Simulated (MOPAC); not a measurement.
# PM6-DH2 run of C5H8 (Ethenylcyclopropane)

Aim: the vertical ionisation energy of C5H8 (Ethenylcyclopropane) at PM6-DH2, from 2 runs. 

Program for the calculation: MOPAC 23.2.5.

6 further runs of the same task are left out: 3 that didn't finish, 3 set aside as unsound or not needed.

## 1. Starting point

The species is C5H8 (13 atoms), meant as a singlet with charge 0. SMILES: `C=CC1CC1`. Geometry: optimised at PM6-DH2. This is one conformer, not always the lowest.

Bond lengths: C1–C2 1.332 Å, C2–C3 1.482 Å, C3–C4 1.526 Å, C3–C5 1.526 Å, C4–C5 1.512 Å, C1–H6 1.080 Å, C1–H7 1.080 Å, C2–H8 1.092 Å, C3–H9 1.099 Å, C4–H10 1.088 Å, C4–H11 1.087 Å, C5–H12 1.088 Å, C5–H13 1.087 Å. Some angles: C1–C2–C3 123.1°, C2–C3–C4 119.3°, C2–C3–C5 119.4°, C4–C3–C5 59.4°, C3–C4–C5 60.3°, C3–C5–C4 60.3°, C1–C2–H8 121.5°, C3–C2–H8 115.4°, C2–C1–H6 123.1°, C2–C1–H7 124.0°.

## 2. Vibrational wavenumbers at PM6-DH2

File input.mop:

```
PM6-DH2 FORCE THERMO(200,600,200) AUX(PRECISION=6) T=10M THREADS=1
job C5H8
C=CC1CC1
C -1.965118 1 -1.130570 1 -0.044628 1
C -1.107963 1 -0.111754 1 0.007280 1
C 0.363440 1 -0.290674 1 -0.005478 1
C 1.232877 1 0.721319 1 -0.746800 1
C 1.244412 1 0.689015 1 0.764803 1
H -3.037285 1 -1.000839 1 -0.036065 1
H -1.667454 1 -2.167378 1 -0.099646 1
H -1.454399 1 0.922899 1 0.061857 1
H 0.683370 1 -1.342068 1 -0.030184 1
H 0.764182 1 1.555979 1 -1.263092 1
H 2.098429 1 0.367939 1 -1.301868 1
H 0.784564 1 1.501090 1 1.323336 1
H 2.118444 1 0.312612 1 1.290776 1
```

Launch:

```console
$ mopac input.mop
```

input.out:

```text
MOPAC v23.2.5
PM6-DH2 CALCULATION RESULTS

 *  PM6-DH2    - CORRECT DISPERSION AND HYDROGEN BOND TERMS USING PM6-DH2
 *  FORCE      - FORCE CALCULATION SPECIFIED
 *  THREADS=1  - MULTI-THREADING NOT USED
 *  AUX        - OUTPUT AUXILIARY INFORMATION
 *  THERMO     - THERMODYNAMIC QUANTITIES TO BE CALCULATED
PM6-DH2 FORCE THERMO(200,600,200) AUX(PRECISION=6) T=10M THREADS=1
 job C5H8
 C=CC1CC1
   ATOM   CHEMICAL          X               Y               Z
  NUMBER   SYMBOL      (ANGSTROMS)     (ANGSTROMS)     (ANGSTROMS)

     1       C         -1.96511800  *  -1.13057000  *  -0.04462800  *
     2       C         -1.10796300  *  -0.11175400  *   0.00728000  *
     3       C          0.36344000  *  -0.29067400  *  -0.00547800  *
[... 9 lines of this table left out ...]
    13       H          2.11844400  *   0.31261200  *   1.29077600  *

          CARTESIAN COORDINATES

    NO.       ATOM           X           Y           Z

     1         C         -1.9651     -1.1306     -0.0446
     2         C         -1.1080     -0.1118      0.0073
     3         C          0.3634     -0.2907     -0.0055
[... 9 lines of this table left out ...]
    13         H          2.1184      0.3126      1.2908

           Empirical Formula: C5 H8  =    13 atoms

      MOLECULAR POINT GROUP   :   Cs

      RHF CALCULATION, NO. OF DOUBLY OCCUPIED LEVELS = 14

          HEAT OF FORMATION =      26.158484 KCALS/MOLE

          CARTESIAN COORDINATE DERIVATIVES

   NUMBER  ATOM         X            Y            Z

     1       C     -0.033145    -0.001647     0.011989
     2       C      0.059181     0.006559    -0.002559
     3       C     -0.025762    -0.001354    -0.002046
[... 9 lines of this table left out ...]
    13       H      0.000779     0.008372    -0.006418

 DIPOLE           X         Y         Z       TOTAL
 POINT-CHG.     0.293     0.078     0.003     0.303
 HYBRID         0.032     0.006     0.003     0.033
 SUM            0.325     0.084     0.006     0.336

          GRADIENT NORM =   0.09648

          MOLECULAR WEIGHT =   68.12

          ROTATIONAL CONSTANTS IN CM(-1)

          A =    0.49670258   B =    0.10144116   C =    0.09730477

           PRINCIPAL MOMENTS OF INERTIA IN UNITS OF 10**(-40)*GRAM-CM**2

          A =       56.3572   B =      275.9506   C =      287.6812

          ORIENTATION OF MOLECULE IN FORCE CALCULATION

    NO.       ATOM         X         Y         Z

     1          C      -2.0917   -0.7613   -0.0149
     2          C      -0.7593   -0.7613   -0.0149
     3          C       0.0500    0.4806   -0.0149
[... 9 lines of this table left out ...]
    13          H       1.6907    1.3905   -1.2815

    FIRST DERIVATIVES WILL BE USED IN THE CALCULATION OF SECOND DERIVATIVES

          ESTIMATED TIME TO COMPLETE CALCULATION =        0.30 SECONDS

    FOR POINT-GROUP Cs   THERE ARE   2 UNIQUE SYMMETRY FUNCTIONS.

[... 67 lines left out ...]
          HEAT OF FORMATION =      26.158484 KCALS/MOLE
[... 91 lines left out ...]
           MASS-WEIGHTED COORDINATE ANALYSIS (NORMAL COORDINATES)
[... 91 lines left out ...]
 TRANSITION DIPOLE   0.0227         C  3 -- C  4         +11.3% (371.0%)      0.0%
[... 7 lines left out ...]
 TRANSITION DIPOLE   0.1252         C  3 -- C  5         +14.8% (190.7%)      0.0%
[... 7 lines left out ...]
 TRANSITION DIPOLE   0.1073         C  3 -- C  5         +12.0% (127.8%)      0.0%
[... 7 lines left out ...]
 TRANSITION DIPOLE   0.0935         C  2 -- C  3         +17.6% (155.8%)      0.4%
[... 7 lines left out ...]
 TRANSITION DIPOLE   0.1239         C  1 -- H  7         +17.0% ( 61.5%)      0.3%
[... 7 lines left out ...]
 TRANSITION DIPOLE   0.1668         C  4 -- H 11         +19.6% ( 59.6%)      0.1%
[... 7 lines left out ...]
 TRANSITION DIPOLE   0.1797         C  1 -- H  6          +9.1% ( 51.1%)     21.8%
[... 7 lines left out ...]
 TRANSITION DIPOLE   0.1505         C  4 -- H 11         +22.4% ( 57.6%)      6.2%
[... 7 lines left out ...]
 TRANSITION DIPOLE   0.2255         C  3 -- C  5         +17.2% ( 73.9%)     74.9%
[... 7 lines left out ...]
 TRANSITION DIPOLE   0.3590         C  3 -- H  9         +17.1% ( 42.0%)      0.1%
[... 7 lines left out ...]
 TRANSITION DIPOLE   0.5858         C  5 -- H 12          +9.6% ( 45.5%)      2.8%
[... 7 lines left out ...]
 TRANSITION DIPOLE   0.3634         C  3 -- C  4         +11.8% ( 58.1%)     21.2%
[... 7 lines left out ...]
 TRANSITION DIPOLE   0.1308         C  2 -- H  8         +11.3% ( 42.7%)      0.3%
[... 7 lines left out ...]
 TRANSITION DIPOLE   0.8369         C  1 -- H  6         +40.0% ( 62.8%)      0.1%
[... 7 lines left out ...]
 TRANSITION DIPOLE   0.3732         C  4 -- H 10         +21.7% ( 52.1%)      0.0%
[... 7 lines left out ...]
 TRANSITION DIPOLE   0.2779         C  4 -- H 11         +18.7% ( 57.1%)     11.5%
[... 7 lines left out ...]
 TRANSITION DIPOLE   0.2561         C  4 -- H 10         +18.8% ( 48.0%)      1.0%
[... 7 lines left out ...]
 TRANSITION DIPOLE   0.2630         C  3 -- C  4         +12.1% ( 50.3%)      3.3%
[... 7 lines left out ...]
 TRANSITION DIPOLE   0.0618         C  3 -- H  9         +33.8% ( 58.9%)      0.0%
[... 7 lines left out ...]
 TRANSITION DIPOLE   0.1541         C  2 -- H  8         +32.6% ( 62.6%)      1.6%
[... 7 lines left out ...]
 TRANSITION DIPOLE   0.4073         C  1 -- H  6         +25.1% ( 44.8%)      0.7%
[... 7 lines left out ...]
 TRANSITION DIPOLE   0.4544         C  4 -- H 10         +24.7% ( 47.0%)      0.8%
[... 5 lines left out ...]
 VIBRATION         23   12A'          ATOM PAIR      ENERGY CONTRIBUTION    RADIAL
 FREQUENCY          1349.24         C  1 -- H  6         +14.6% ( 41.6%)      0.4%
 TRANSITION DIPOLE   0.1132         C  1 -- H  7         +10.7% ( 35.6%)      4.7%
 TRAVEL (Ang.)       0.4892         C  2 -- C  3          +9.8% ( 34.1%)     99.7%
 REDUCED MASS        0.2088         C  4 -- H 11          +9.6% ( 33.7%)      1.3%
 EFFECTIVE MASS      3.0306
 FORCE CONSTANT      0.2240

 VIBRATION         24   13A'          ATOM PAIR      ENERGY CONTRIBUTION    RADIAL
 FREQUENCY          1498.44         C  3 -- C  4         +20.2% ( 74.7%)     96.1%
 TRANSITION DIPOLE   0.2192         C  3 -- C  5         +20.2% ( 74.6%)     96.9%
 TRAVEL (Ang.)       0.1099         C  4 -- C  5         +15.7% ( 65.8%)    100.0%
 REDUCED MASS        3.7277         C  2 -- C  3         +11.0% ( 55.0%)     72.0%
 EFFECTIVE MASS     11.8948
 FORCE CONSTANT      4.9314

 VIBRATION         25   14A'          ATOM PAIR      ENERGY CONTRIBUTION    RADIAL
 FREQUENCY          1893.55         C  1 -- C  2         +46.2% ( 99.5%)     99.5%
 TRANSITION DIPOLE   0.8203         C  2 -- C  3         +16.1% ( 58.8%)     46.8%
 TRAVEL (Ang.)       0.0799         C  2 -- H  8         +15.3% ( 57.2%)      7.9%
 REDUCED MASS        5.5829         C  1 -- H  7         +11.0% ( 48.6%)     15.7%
 EFFECTIVE MASS     11.8239         C  1 -- H  6         +11.0% ( 48.4%)     17.2%
 FORCE CONSTANT     11.7941

 VIBRATION         26   12A"          ATOM PAIR      ENERGY CONTRIBUTION    RADIAL
 FREQUENCY          2716.08         C  5 -- H 12         +28.2% ( 55.1%)     97.6%
 TRANSITION DIPOLE   0.0379         C  4 -- H 10         +28.1% ( 55.0%)     99.0%
 TRAVEL (Ang.)       0.3111         C  5 -- H 13         +20.9% ( 47.5%)     98.9%
 REDUCED MASS        0.2565         C  4 -- H 11         +20.8% ( 47.4%)     97.5%
 EFFECTIVE MASS      1.4626
 FORCE CONSTANT      1.1147

 VIBRATION         27   15A'          ATOM PAIR      ENERGY CONTRIBUTION    RADIAL
 FREQUENCY          2720.57         C  2 -- H  8         +30.5% ( 56.7%)     99.5%
 TRANSITION DIPOLE   0.2917         C  1 -- H  7         +30.1% ( 56.4%)     98.5%
 TRAVEL (Ang.)       0.3050         C  1 -- H  6         +26.7% ( 53.1%)     98.0%
 REDUCED MASS        0.2664         C  3 -- H  9          +8.9% ( 30.6%)     99.8%
 EFFECTIVE MASS      1.4288
 FORCE CONSTANT      1.1619

 VIBRATION         28   16A'          ATOM PAIR      ENERGY CONTRIBUTION    RADIAL
 FREQUENCY          2727.09         C  3 -- H  9         +37.5% ( 62.8%)     99.9%
 TRANSITION DIPOLE   0.6112         C  4 -- H 10         +13.7% ( 38.0%)     98.9%
 TRAVEL (Ang.)       0.3429         C  5 -- H 12         +13.7% ( 38.0%)     97.6%
 REDUCED MASS        0.2103         C  1 -- H  7          +9.1% ( 30.9%)     98.5%
 EFFECTIVE MASS      1.4260
 FORCE CONSTANT      0.9215

 VIBRATION         29   17A'          ATOM PAIR      ENERGY CONTRIBUTION    RADIAL
 FREQUENCY          2741.27         C  2 -- H  8         +24.6% ( 50.6%)     99.6%
 TRANSITION DIPOLE   0.3327         C  3 -- H  9         +15.2% ( 39.8%)     99.9%
 TRAVEL (Ang.)       0.4100         C  4 -- H 10         +12.6% ( 36.3%)     99.2%
 REDUCED MASS        0.1463         C  5 -- H 12         +12.6% ( 36.3%)     97.8%
 EFFECTIVE MASS      1.4642
 FORCE CONSTANT      0.6479

 VIBRATION         30   18A'          ATOM PAIR      ENERGY CONTRIBUTION    RADIAL
 FREQUENCY          2757.09         C  2 -- H  8         +41.1% ( 64.7%)     99.7%
 TRANSITION DIPOLE   1.1103         C  3 -- H  9         +34.3% ( 59.2%)     99.9%
 TRAVEL (Ang.)       0.2885         C  1 -- H  6          +6.1% ( 25.0%)     99.0%
 REDUCED MASS        0.2938         C  1 -- H  7          +3.9% ( 20.0%)     96.5%
 EFFECTIVE MASS      1.4602
 FORCE CONSTANT      1.3156

 VIBRATION         31   19A'          ATOM PAIR      ENERGY CONTRIBUTION    RADIAL
 FREQUENCY          2788.42         C  5 -- H 13         +19.5% ( 43.8%)     95.5%
 TRANSITION DIPOLE   1.0297         C  4 -- H 11         +18.8% ( 43.1%)     97.5%
 TRAVEL (Ang.)       0.3830         C  1 -- H  6         +18.0% ( 42.1%)     95.0%
 REDUCED MASS        0.1649         C  1 -- H  7         +16.8% ( 40.6%)     94.3%
 EFFECTIVE MASS      1.2936         C  5 -- H 12         +12.7% ( 35.4%)     96.3%
 FORCE CONSTANT      0.7553         C  4 -- H 10         +12.3% ( 34.8%)     94.2%

 VIBRATION         32   20A'          ATOM PAIR      ENERGY CONTRIBUTION    RADIAL
 FREQUENCY          2792.51         C  1 -- H  6         +33.4% ( 57.3%)     95.3%
 TRANSITION DIPOLE   0.3783         C  1 -- H  7         +29.0% ( 53.4%)     93.9%
 TRAVEL (Ang.)       0.3189         C  5 -- H 13         +16.6% ( 40.4%)     95.5%
 REDUCED MASS        0.2374         C  5 -- H 12         +10.1% ( 31.6%)     95.9%
 EFFECTIVE MASS      1.3262
 FORCE CONSTANT      1.0907

 VIBRATION         33   13A"          ATOM PAIR      ENERGY CONTRIBUTION    RADIAL
 FREQUENCY          2793.33         C  4 -- H 11         +34.0% ( 57.6%)     96.8%
 TRANSITION DIPOLE   0.7347         C  4 -- H 10         +24.1% ( 48.5%)     94.1%
 TRAVEL (Ang.)       0.3109         C  5 -- H 13         +22.7% ( 47.0%)     94.2%
 REDUCED MASS        0.2498         C  5 -- H 12         +16.6% ( 40.3%)     96.5%
 EFFECTIVE MASS      1.2550
 FORCE CONSTANT      1.1482

      SYMMETRY NUMBER FOR POINT-GROUP Cs  =  1

          SYSTEM IS A GROUND STATE

 C=CC1CC1
 job C5H8

          MOLECULE IS NOT LINEAR

          THERE ARE 33 GENUINE VIBRATIONS IN THIS SYSTEM
          THIS THERMODYNAMICS CALCULATION IS LIMITED TO
          MOLECULES WHICH HAVE NO INTERNAL ROTATIONS

                    CALCULATED THERMODYNAMIC PROPERTIES
                                          *
   TEMP. (K)   PARTITION FUNCTION   H.O.F.    ENTHALPY  HEAT CAPACITY ENTROPY
                                   KCAL/MOL   CAL/MOLE    CAL/K/MOL  CAL/K/MOL

 298.00  VIB.     0.7134D+01                  1631.9092    13.6183     9.3808
         ROT.     0.7545D+05                   888.2803     2.9808    25.2997
         INT.     0.5383D+06                  2520.1895    16.5991    34.6805
[... 19 lines of this table left out ...]
         TOT.                       35.709   13550.7173    40.3322    94.6103

   *: NOTE: HEATS OF FORMATION ARE RELATIVE TO THE
            ELEMENTS IN THEIR STANDARD STATE AT 298K
              (=  Standard Enthalpy of Formation).

            Hvib:  Zero-point energy is not included.
                   frequencies of less than zero cm-1 are not included.
            Hrot = (3/2)RT
            Htra = (3/2)RT + pV = (5/2)RT

            Heat capacity is Cp, not Cv

           FORCE CONSTANT IN CARTESIAN COORDINATES (Millidynes/A)

    ATOM   CHEMICAL       X               Y               Z
   NUMBER   SYMBOL  FORCE CONSTANT  FORCE CONSTANT  FORCE CONSTANT

      1       C       15.041767        6.537682        2.042848
      2       C       15.646967        7.706188        2.330264
      3       C        9.932195        7.908895        3.619916
[... 9 lines of this table left out ...]
     13       H        0.869707        2.800165        1.801025

 *                    *
 * JOB ENDED NORMALLY *
 *                    *

 TOTAL JOB TIME:             0.08 SECONDS

 == MOPAC DONE ==
```

Wall time 0.1 s (1 thread of Intel Xeon 6975P-C (Granite Rapids), shared host).

(Continued in part 2 of 2.)
